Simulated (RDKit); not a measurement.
Input file for RDKit: UFF on CH4O (SMILES CO).

```python
from rdkit import Chem
from rdkit.Chem import AllChem, rdDetermineBonds

blocks = [
'''6

C     0.35853575    0.16298579   -0.04924378
O     0.30316989   -1.01430710    0.74658696
H     0.23727688   -0.05768253   -1.11469419
H     1.34422351    0.59901340    0.10437426
H    -0.39573701    0.89756779    0.25229461
H    -0.56022166   -1.42439580    0.63417151
''',
]
mol = None
for b in blocks:
    f = Chem.MolFromXYZBlock(b)
    rdDetermineBonds.DetermineBonds(f, charge=0)
    mol = f if mol is None else Chem.CombineMols(mol, f)
Chem.SanitizeMol(mol)
print(Chem.MolToSmiles(Chem.RemoveHs(mol)))
ff = AllChem.UFFGetMoleculeForceField(mol, vdwThresh=100.0, ignoreInterfragInteractions=False)
e = ff.CalcEnergy()
print(f'UFF energy {e:.6f} kcal/mol')
```

Output:

```
CO
UFF energy 2.503673 kcal/mol
```

The run finished.

Cost: very roughly 0.010 core-seconds.
